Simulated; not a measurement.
Born–Oppenheimer molecular dynamics of BH3O (5 atoms, charge 0, multiplicity 1). It starts from a relaxed structure.

All numbers below come from an electronic-structure code, RHF/def2-TZVP.

- ensemble: NVT, Langevin thermostat
- time step: 0.5 fs
- steps asked: 500
- set temperature: 2000 K
- friction: 0.01 /fs
- seed: 309093

First frame:

```xyz
5
Properties=species:S:1:pos:R:3
B -0.017 -0.025 0.011
O -0.015 -0.105 1.349
H -0.866 -0.173 1.747
H 1.034 0.062 -0.539
H -1.045 -0.041 -0.600
```

Question: What does the run give?

Answer: All steps were run.

```yaml
steps_done: 500
time_covered: 250 fs
mean_temperature_over_the_second_half: 1501 K
spread_of_the_potential_energy_over_the_second_half: 30.4 meV per atom
mean_potential_energy_of_the_second_half_above_the_start: 101.7 meV per atom
```

The mean temperature of the second half is 25 % below the set value. A run of 0.25 ps of so small a system gives no equilibrium averages.

Question: What happens to the structure?

Answer: The same pairs are bonded in the first frame and the last. Pairs count as bonded within 1.25 times the sum of covalent radii (0.12 Å more for H–H). This is one draw of velocities; another would differ in detail.

Question: How do temperature and energy run in time?

Answer: 
| time (fs) | T (K) | potential energy less start (eV) |
| --- | --- | --- |
| 0.0 | 1600 | 0.000 |
| 8.0 | 612 | 0.644 |
| 16.0 | 1366 | 0.506 |
| 24.0 | 1262 | 0.405 |
| 32.0 | 1051 | 0.336 |
| 40.0 | 1005 | 0.478 |
| 48.0 | 1766 | 0.240 |
| 56.0 | 1465 | 0.732 |
| 64.0 | 1988 | 0.219 |
| 72.0 | 1523 | 0.496 |
| 80.0 | 1101 | 0.245 |
| 88.0 | 1782 | 0.262 |
| 96.0 | 999 | 0.525 |
| 104.0 | 1272 | 0.289 |
| 112.0 | 1065 | 0.239 |
| 120.0 | 841 | 0.321 |
| 128.0 | 590 | 0.702 |
| 136.0 | 1073 | 0.454 |
| 144.0 | 1330 | 0.280 |
| 152.0 | 845 | 0.701 |
| 160.0 | 1453 | 0.368 |
| 168.0 | 1802 | 0.267 |
| 176.0 | 1611 | 0.502 |
| 184.0 | 1593 | 0.472 |
| 192.0 | 1799 | 0.234 |
| 200.0 | 1643 | 0.492 |
| 208.0 | 1476 | 0.583 |
| 216.0 | 1662 | 0.366 |
| 224.0 | 1618 | 0.502 |
| 232.0 | 2297 | 0.428 |
| 240.0 | 2082 | 0.722 |
| 248.0 | 2647 | 0.314 |

The run took 3.2 min on 1 thread of Intel(R) Xeon(R) Platinum 8259CL CPU @ 2.50GHz (Skylake/Cascade Lake), on a shared host, peak memory 0.12 GiB.
